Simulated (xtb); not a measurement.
Here is a job for xtb.
```
$ xtb mol.xyz --gfn 0 --chrg -1 --uhf 0 --json

# file mol.xyz
9

H     -0.00206189     0.03049081     2.12624397
N     -0.00126690     0.06226066     1.11454632
C     -0.00536836     1.24878006     0.38025704
C      0.00402321    -1.07819475     0.34249460
C     -0.00216324     0.74976132    -0.93377641
C      0.00353821    -0.66177312    -0.96168226
H      0.00762357    -2.07251365     0.77880786
H     -0.00381748     1.36563644    -1.83533637
H      0.00694517    -1.31087927    -1.83529748
```

Question: Give the partial charges in atom order at the level GFN0-xTB run with xtb.

Answer: H1 0.19, N2 -0.76, C3 -0.12, C4 0.14, C5 -0.02, C6 -0.22, H7 -0.09, H8 -0.08, H9 -0.04

Question: Estimate the total energy that GFN0-xTB returns for this input.

Answer: -14.9713 Eh

Question: Give the HOMO-LUMO gap at the level GFN0-xTB.

Answer: 4.47 eV
